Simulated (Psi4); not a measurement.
# BNH3S (SMILES N[B]S), step by step, part 2 of 2

Psi4 1.11.

### 3 Vibrational wavenumbers at UHF/6-31G(d,p) (density fitting, Cartesian functions) (run 2)

Input file bh3ns.xyz:

```xyz
6
BH3NS
N     -0.662636     0.098150    -0.746183
B     -0.626621    -0.459453     0.519789
S      0.747687    -0.465741     1.708747
H     -1.473100     0.044155    -1.319153
H      0.098932     0.582510    -1.168105
H      1.668943     0.203400     1.014114
```

Input file run.py:

```python
import psi4

psi4.set_memory(1600000000)
psi4.set_num_threads(1)
psi4.set_output_file('output.dat', False)

with open('bh3ns.xyz') as f:
    atoms = ''.join(f.readlines()[2:])
mol = psi4.geometry('0 2\n' + atoms + '')

psi4.set_options({
    'basis': '6-31G**',
    'reference': 'uhf',
    't': 400.0,
    'rotational_symmetry_number': 1,
})

e_tot, wfn = psi4.frequencies("scf", return_wfn=True)
print('E =', round(e_tot, 9))
print('wavenumbers / cm^-1:', wfn.frequencies().np.round(1))
```

Launch:

```bash
python run.py
```

output.dat (excerpt; [...] marks lines left out):

```text
[...]
  Running in c1 symmetry.
[...]
  Nuclear repulsion =   81.462440666259951
[...]
  Multiplicity = 2
[...]
  Nalpha       = 16
  Nbeta        = 15
[...]
    Number of basis functions: 64
[...]
   @DF-UHF iter   1:  -478.32055334730319   -5.63194e-01   6.08026e-03 ADIIS/DIIS
[...]
  -Total Gradient:
     Atom            X                  Y                   Z
    ------   -----------------  -----------------  -----------------
       1        0.000015843623     0.000010802916    -0.000012689245
       2        0.000008182373    -0.000011629425     0.000025018405
       3       -0.000012085670     0.000001441306    -0.000008143384
       4       -0.000003245527     0.000001724896     0.000000116027
       5       -0.000006729815    -0.000002678709    -0.000001671636
       6       -0.000001964989     0.000000339016    -0.000002630166
[...]
   @DF-UHF iter  15:  -478.41036831504181   -1.53477e-12   4.25212e-09 DIIS
[...]
   @S^2 Observed:                7.562801160E-01
[...]
  @DF-UHF Final Energy:  -478.41036831504181
   => Energetics <=
    Nuclear Repulsion Energy =             81.4624406662599512
    One-Electron Energy =                -820.6556327193321749
    Two-Electron Energy =                 260.7828237380304586
    Total Energy =                       -478.4103683150418078
  UHF NO Occupations:
  HONO-2 :   14  A 1.9990185
  HONO-1 :   15  A 1.9983309
[...]
  ==> Harmonic Vibrational Analysis <==
[...]
  Freq [cm^-1]                 326.3470            340.5626            531.8638
[...]
  Freq [cm^-1]                 552.8041            694.4658            870.7014
[...]
  Freq [cm^-1]                1093.5564           1409.0752           1770.9096
[...]
  Freq [cm^-1]                2828.5425           3812.6184           3924.6913
[...]
  Total E_0, Enthalpy at 0 [K]                                                         -478.36900559 [Eh]
[...]
  Total H, Enthalpy at  400.00 [K]                                                     -478.36118940 [Eh]
[...]
  Total G, Gibbs energy at  400.00 [K]                                                 -478.40666444 [Eh]
[...]
```

Standard output:

```text
Warning: used thermodynamics relations inappropriate for low-frequency modes: ['326.3470' '340.5626' '531.8638' '552.8041']
E = -478.410368315
wavenumbers / cm^-1: [ 326.3  340.6  531.9  552.8  694.5  870.7 1093.6 1409.1 1770.9 2828.5
 3812.6 3924.7]
```

Wall time 41 s (1 thread of AMD EPYC 7R43 (Zen 3), shared host); peak memory 0.3 GiB.

### 4 The energy at UCCSD(T)/cc-pVDZ (run 3)

Input file bh3ns.inp:

```
memory 1.6 GB

molecule {
  0 2
  N     -0.662636     0.098150    -0.746183
  B     -0.626621    -0.459453     0.519789
  S      0.747687    -0.465741     1.708747
  H     -1.473100     0.044155    -1.319153
  H      0.098932     0.582510    -1.168105
  H      1.668943     0.203400     1.014114
}

set reference uhf
set scf_type pk
set freeze_core true

e_tot, wfn = energy('ccsd(t)/cc-pVDZ', return_wfn=True)
```

Launch:

```bash
psi4 -n 1 bh3ns.inp bh3ns.out
```

bh3ns.out (excerpt; [...] marks lines left out):

```text
[...]
  Running in c1 symmetry.
[...]
  Nuclear repulsion =   81.462440666259951
[...]
  Multiplicity = 2
[...]
  Nalpha       = 16
  Nbeta        = 15
[...]
    Number of basis functions: 61
[...]
   @UHF iter   1:  -478.33509986739728   -5.42987e-01   6.69018e-03 ADIIS/DIIS
[...]
   @UHF iter  15:  -478.43381942233560   -2.10321e-12   5.72205e-09 DIIS
[...]
   @S^2 Observed:                7.564498401E-01
[...]
    Orbital Energies [Eh]
    ---------------------
    Alpha Occupied:
       1A    -91.943056     2A    -15.569988     3A     -8.947944
       4A     -7.648597     5A     -6.629630     6A     -6.628218
       7A     -6.626478     8A     -1.180892     9A     -0.972776
      10A     -0.717546    11A     -0.698010    12A     -0.591722
      13A     -0.464815    14A     -0.459284    15A     -0.367268
      16A     -0.338679
    Alpha Virtual:
      17A      0.153866    18A      0.168914    19A      0.185725
      20A      0.238917    21A      0.274653    22A      0.331385
      23A      0.437395    24A      0.462476    25A      0.478005
[...]
  @UHF Final Energy:  -478.43381942233560
   => Energetics <=
    Nuclear Repulsion Energy =             81.4624406662599512
    One-Electron Energy =                -820.6489715415771116
    Two-Electron Energy =                 260.7527114529816004
    Total Energy =                       -478.4338194223356027
  UHF NO Occupations:
  HONO-2 :   14  A 1.9988437
  HONO-1 :   15  A 1.9984197
[...]
 Multipole Moments:
 ------------------------------------------------------------------------------------
     Multipole            Electronic (a.u.)      Nuclear  (a.u.)        Total (a.u.)
 ------------------------------------------------------------------------------------
 L = 1.  Multiply by 2.5417464519 to convert [e a0] to [Debye]
 Dipole X            :         -0.6019872            0.6438755            0.0418883
 Dipole Y            :         -1.2346597            1.7601236            0.5254639
 Dipole Z            :          2.2202003           -3.3482695           -1.1280692
 Magnitude           :                                                    1.2451534
[...]
      * MP2 total energy                      = -478.798958008525403
[...]
      * CCSD total energy                     = -478.832823730405380
[...]
      * CCSD(T) total energy                     = -478.844383636549367
[...]
```

It took 26 s on 1 thread of AMD EPYC 7R43 (Zen 3), shared host; peak memory 0.29 GiB.

### 5 Summary of results

The summary covers parts 1 to 2.

```
                                                                           quantity             value
                                        run 1, UHF/6-31G**: total energy at the end     -478.41037 Eh
                                                  run 1, UHF/6-31G**: dipole moment            3.21 D
                             run 1, UHF/6-31G**: HOMO energy (highest over α and β)          -9.26 eV
                              run 1, UHF/6-31G**: LUMO energy (lowest over α and β)           3.38 eV
                                                           run 1, UHF/6-31G**: ⟨S²⟩             0.756
                                     run 2, UHF/6-31G**: lowest harmonic wavenumber          326 cm⁻¹
                                    run 2, UHF/6-31G**: highest harmonic wavenumber         3925 cm⁻¹
                                              run 2, UHF/6-31G**: zero-point energy      108.6 kJ/mol
         run 2, UHF/6-31G**: ideal-gas entropy at 400 K (symmetry number 1 as used)  71.3 cal/(mol K)
                                              run 3, UCCSD(T)/cc-pVDZ: total energy     -478.84438 Eh
run 3, UCCSD(T)/cc-pVDZ: HOMO energy (Hartree–Fock orbitals) (highest over α and β)          -9.22 eV
 run 3, UCCSD(T)/cc-pVDZ: LUMO energy (Hartree–Fock orbitals) (lowest over α and β)           2.80 eV
               run 3, UCCSD(T)/cc-pVDZ: correlation energy (7 core orbitals frozen)        -410.6 mEh
                                            run 3, UCCSD(T)/cc-pVDZ: (T) correction        -11.56 mEh
                         run 3, UCCSD(T)/cc-pVDZ: ⟨S²⟩ of the reference determinant             0.756
                                             run 3, UCCSD(T)/cc-pVDZ: T1 diagnostic             0.020
```

**Reading.** The optimisation (run 1, UHF/6-31G**) took 7 steps and changed the energy by -0.434 eV. All 12 modes (run 2, UHF/6-31G**) are real, so the shape is a minimum at this level. The triples (run 3, UCCSD(T)/cc-pVDZ) make up 2.8 % of the correlation energy.
